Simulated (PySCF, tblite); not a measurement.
# C4H8OS: Lewis adducts, part 3 of 3

tblite 0.8.0 and PySCF 2.14.0. Atoms count from 0.

### 19 Single point (C4H9O2S−): wB97X-D3(BJ)/ma-def2-TZVP

Geometry: PBE0-D3(BJ)/ma-def2-SVP.

Job settings and geometry (Å):

```
{"job": {"kind": "sp", "xc": "wB97X", "basis": "ma-def2-TZVP", "d3": "d3bj", "grid": 2}, "charge": -1, "multiplicity": 1}
C     -2.208705     0.459510    -0.539576
C     -1.176664    -0.277616     0.284593
O      0.059603     0.351665     0.115228
C      1.200052    -0.365785     0.574427
C      2.363090     0.563808     0.269553
S      1.398226    -2.020754    -0.158562
H     -2.272169     1.519985    -0.244512
H     -3.205696     0.005092    -0.411955
H     -1.943887     0.420599    -1.608168
H     -1.088324    -1.333245    -0.037027
H     -1.464343    -0.278787     1.355570
H      3.295313     0.103140     0.622157
H      2.209494     1.530494     0.781162
H      2.432580     0.731544    -0.813873
O      1.086742    -0.496340     1.989589
H      1.109536    -1.456329     2.107848
```

The log of the run:

```text
coarse grid: 13720 points
cycle   1  E = -706.6044785065  dE =  8.816e-01  |g| = 9.198e-01  |ddm| = 2.863e+00
cycle   2  E = -706.6483167875  dE = -4.384e-02  |g| = 9.471e-01  |ddm| = 2.327e+00
cycle   3  E = -706.7937605447  dE = -1.454e-01  |g| = 7.871e-02  |ddm| = 9.921e-01
cycle   4  E = -706.7952406092  dE = -1.480e-03  |g| = 3.916e-02  |ddm| = 2.791e-01
cycle   5  E = -706.7955884966  dE = -3.479e-04  |g| = 8.171e-03  |ddm| = 6.878e-02
cycle   6  E = -706.7956153002  dE = -2.680e-05  |g| = 3.760e-03  |ddm| = 3.156e-02
cycle   7  E = -706.7956201722  dE = -4.872e-06  |g| = 1.418e-03  |ddm| = 9.926e-03
final grid: 127344 points
cycle   8  E = -706.7921662083  dE = -6.908e-05  |g| = 6.662e-03  |ddm| = 7.273e-02
cycle   9  E = -706.7921670532  dE = -8.449e-07  |g| = 6.589e-03  |ddm| = 1.205e-02
cycle  10  E = -706.7921740643  dE = -7.011e-06  |g| = 5.324e-04  |ddm| = 4.343e-03
cycle  11  E = -706.7921741384  dE = -7.403e-08  |g| = 2.950e-04  |ddm| = 2.270e-03
cycle  12  E = -706.7921741633  dE = -2.496e-08  |g| = 6.289e-05  |ddm| = 8.870e-04
cycle  13  E = -706.7921741659  dE = -2.611e-09  |g| = 3.627e-05  |ddm| = 5.375e-04
converged SCF energy = -706.7921741659
```

It took 37 s on 1 thread of Intel Xeon Platinum 8259CL at 2.50GHz, shared host; peak memory 1.5 GiB.

### 20 Single point (HO−): wB97X-D3(BJ)/ma-def2-TZVP

Geometry: PBE0-D3(BJ)/ma-def2-SVP.

Job settings and geometry (Å):

```
{"job": {"kind": "sp", "xc": "wB97X", "basis": "ma-def2-TZVP", "d3": "d3bj", "grid": 2}, "charge": -1, "multiplicity": 1}
O     -0.080164    -0.301277     0.352455
H      0.085667     0.303806    -0.380751
```

The log of the run:

```text
coarse grid: 1712 points
cycle   1  E = -75.6275550908  dE = -7.854e-02  |g| = 9.834e-01  |ddm| = 7.717e-01
cycle   2  E = -75.1844082400  dE =  4.431e-01  |g| = 1.777e+00  |ddm| = 1.654e+00
cycle   3  E = -75.8388171296  dE = -6.544e-01  |g| = 5.755e-02  |ddm| = 1.102e+00
cycle   4  E = -75.8397654251  dE = -9.483e-04  |g| = 1.972e-02  |ddm| = 5.879e-02
cycle   5  E = -75.8398143543  dE = -4.893e-05  |g| = 6.937e-03  |ddm| = 1.164e-02
cycle   6  E = -75.8398221855  dE = -7.831e-06  |g| = 9.823e-04  |ddm| = 4.858e-03
final grid: 16584 points
cycle   7  E = -75.8421013142  dE = -6.279e-06  |g| = 4.607e-03  |ddm| = 5.796e-03
cycle   8  E = -75.8420977811  dE =  3.533e-06  |g| = 6.445e-03  |ddm| = 5.022e-03
cycle   9  E = -75.8421047482  dE = -6.967e-06  |g| = 1.192e-04  |ddm| = 2.889e-03
cycle  10  E = -75.8421047527  dE = -4.551e-09  |g| = 2.337e-05  |ddm| = 1.356e-04
converged SCF energy = -75.8421047527
```

Run time: 0.28 s. Hardware: 1 thread of Intel Xeon Platinum 8259CL at 2.50GHz, shared host.

### 21 Single point (C₄H₉O₂S−): wB97X-D3(BJ)/ma-def2-TZVP in dichloromethane

Geometry: PBE0-D3(BJ)/ma-def2-SVP.

Job settings and geometry (Å):

```
{"job": {"kind": "sp", "xc": "wB97X", "basis": "ma-def2-TZVP", "d3": "d3bj", "grid": 2, "solvent": "dichloromethane"}, "charge": -1, "multiplicity": 1}
C     -2.208705     0.459510    -0.539576
C     -1.176664    -0.277616     0.284593
O      0.059603     0.351665     0.115228
C      1.200052    -0.365785     0.574427
C      2.363090     0.563808     0.269553
S      1.398226    -2.020754    -0.158562
H     -2.272169     1.519985    -0.244512
H     -3.205696     0.005092    -0.411955
H     -1.943887     0.420599    -1.608168
H     -1.088324    -1.333245    -0.037027
H     -1.464343    -0.278787     1.355570
H      3.295313     0.103140     0.622157
H      2.209494     1.530494     0.781162
H      2.432580     0.731544    -0.813873
O      1.086742    -0.496340     1.989589
H      1.109536    -1.456329     2.107848
```

The log of the run:

```text
final grid: 127344 points
cycle   1  E = -706.8756462790  dE = -3.077e-03  |g| = 2.743e-02  |ddm| = 8.470e-01
cycle   2  E = -706.8759601490  dE = -3.139e-04  |g| = 1.634e-02  |ddm| = 2.862e-01
cycle   3  E = -706.8760261942  dE = -6.605e-05  |g| = 5.629e-03  |ddm| = 6.617e-02
cycle   4  E = -706.8760406834  dE = -1.449e-05  |g| = 3.106e-03  |ddm| = 6.125e-02
cycle   5  E = -706.8760434979  dE = -2.815e-06  |g| = 5.855e-04  |ddm| = 2.118e-02
cycle   6  E = -706.8760437262  dE = -2.282e-07  |g| = 2.371e-04  |ddm| = 5.751e-03
cycle   7  E = -706.8760437632  dE = -3.700e-08  |g| = 1.172e-04  |ddm| = 2.058e-03
cycle   8  E = -706.8760437743  dE = -1.119e-08  |g| = 2.290e-05  |ddm| = 1.647e-03
cycle   9  E = -706.8760437751  dE = -7.792e-10  |g| = 7.901e-06  |ddm| = 4.796e-04
converged SCF energy = -706.8760437751
```

Wall time 38 s (1 thread of Intel Xeon Platinum 8259CL at 2.50GHz, shared host); peak memory 1.7 GiB.

### 22 Single point (HO−): wB97X-D3(BJ)/ma-def2-TZVP in dichloromethane

Geometry: PBE0-D3(BJ)/ma-def2-SVP.

Job settings and geometry (Å):

```
{"job": {"kind": "sp", "xc": "wB97X", "basis": "ma-def2-TZVP", "d3": "d3bj", "grid": 2, "solvent": "dichloromethane"}, "charge": -1, "multiplicity": 1}
O     -0.080164    -0.301277     0.352455
H      0.085667     0.303806    -0.380751
```

The log of the run:

```text
final grid: 16584 points
cycle   1  E = -75.9625505660  dE = -2.292e-03  |g| = 5.869e-02  |ddm| = 1.720e-01
cycle   2  E = -75.9623673403  dE =  1.832e-04  |g| = 7.194e-02  |ddm| = 6.154e-02
cycle   3  E = -75.9632462269  dE = -8.789e-04  |g| = 5.508e-03  |ddm| = 3.295e-02
cycle   4  E = -75.9632603577  dE = -1.413e-05  |g| = 5.743e-04  |ddm| = 1.315e-02
cycle   5  E = -75.9632606109  dE = -2.532e-07  |g| = 1.649e-04  |ddm| = 1.249e-03
cycle   6  E = -75.9632606412  dE = -3.029e-08  |g| = 2.525e-05  |ddm| = 5.593e-04
cycle   7  E = -75.9632606418  dE = -6.049e-10  |g| = 4.258e-06  |ddm| = 8.765e-05
converged SCF energy = -75.9632606418
```

It took 0.3 s on 1 thread of Intel Xeon Platinum 8259CL at 2.50GHz, shared host.

### 23 Lewis adducts: wB97X-D3(BJ)/ma-def2-TZVP

This step combines the energies above: geometries from PBE0-D3(BJ)/ma-def2-SVP, zero-point and thermal terms from PBE0-D3(BJ)/ma-def2-SVP.

Job settings and geometry (Å):

```
{"job": {"kind": "la", "atoms": [3], "partners": ["H-", "OH-"], "geom": {"xc": "PBE0", "basis": "ma-def2-SVP", "d3": "d3bj", "grid": 1}, "hess": 1, "level": {"xc": "wB97X", "basis": "ma-def2-TZVP", "d3": "d3bj", "solvents": ["dichloromethane"]}}, "charge": 0, "multiplicity": 1}
C     -2.222754     0.438625    -0.363818
C     -1.117829    -0.538560    -0.056310
O      0.111477     0.184135    -0.006051
C      1.242142    -0.445116     0.265215
C      2.398785     0.501666     0.219587
S      1.368441    -2.051783     0.577264
H     -2.294112     1.214273     0.412505
H     -3.184150    -0.093672    -0.406118
H     -2.060538     0.931440    -1.333479
H     -1.028888    -1.326860    -0.821751
H     -1.263447    -1.047858     0.910170
H      3.282340     0.057911     0.689925
H      2.135524     1.451900     0.707155
H      2.634003     0.726256    -0.833805
```

Output (the driver's rows laid out field by field):

```text
Lewis adducts, wB97X-D3(BJ)/ma-def2-TZVP // PBE0-D3(BJ)/ma-def2-SVP

row 1
  formula                 C4H9OS
  charge                  -1
  multiplicity            1
  smiles                  CCO[C@H](C)[S-]
  kept                    yes
  pieces                  1
  point_group             C1
  partner                 H-
  start_atom              3
  bound_to                3 C 1.114
  nearest                 3 C 1.114
  parent_bonds_kept       yes
  electronic              270.28
  enthalpy                250.31
  free_energy             217.6
  solution                dichloromethane 171.36
  partner_charge          0.08

row 2
  formula                 C4H9O2S
  charge                  -1
  multiplicity            1
  smiles                  CCO[C@@](C)(O)[S-]
  kept                    yes
  pieces                  1
  point_group             C1
  partner                 OH-
  start_atom              3
  bound_to                3 C 1.426
  nearest                 3 C 1.426
  parent_bonds_kept       yes
  electronic              224.78
  enthalpy                215.47
  free_energy             169.07
  solution                dichloromethane 100.94
  partner_charge          -0.277
```

Run time: 38 min. Hardware: 1 thread of Intel Xeon Platinum 8259CL at 2.50GHz, shared host.

Some single points behind these values are not shown above.

Energy given off on binding (kJ/mol, gas phase, 298 K for the thermal columns):

| partner | nearest atom | electronic | enthalpy | free energy |
| --- | --- | --- | --- | --- |
| H- | C3, 1.11 Å | 270.3 | 250.3 | 217.6 |
| OH- | C3, 1.43 Å | 224.8 | 215.5 | 169.1 |

Enthalpies in a continuum (kJ/mol, same sign): dichloromethane: H- 171.4, OH- 100.9.

### 24 Summary of results

This closing draws on all 3 parts.

| quantity | value |
| --- | --- |
| strongest single infrared mode (GFN2-xTB) | 1312 cm⁻¹, 366 km/mol |
| zero-point energy (GFN2-xTB) | 70.7 kcal/mol |
| point group | C1 |
| rotational constants (main isotopes) | 4.85, 1.81, 1.35 GHz |
| potential on the surface of density 0.002 e/bohr³, 1st and 99th percentile | -1.17 V and 0.96 V |
| binding enthalpy (−ΔH), H- (wB97X-D3(BJ)/ma-def2-TZVP) | 250.3 kJ/mol |
| binding enthalpy (−ΔH), OH- (wB97X-D3(BJ)/ma-def2-TZVP) | 215.5 kJ/mol |

In words: No mode is imaginary among the 36: a minimum at this level. The strongest single mode, at 1312 cm⁻¹, has its largest shares on C3, O2, H9 and H10 (the list is cut at 4 atoms). GFN2-xTB is a fitted tight-binding method: band positions and strengths are rough. Its intensities can rank the bands wrongly. Over 3 steps the energy fell by 0.041 eV; of the close pairs, C0–H7 changed most, 1.086 to 1.100 Å (PBE0/ma-def2-SVP). At wB97X-D3(BJ)/ma-def2-TZVP the binding enthalpy (−ΔH) runs from 215.5 kJ/mol (OH-) to 250.3 kJ/mol (H-).
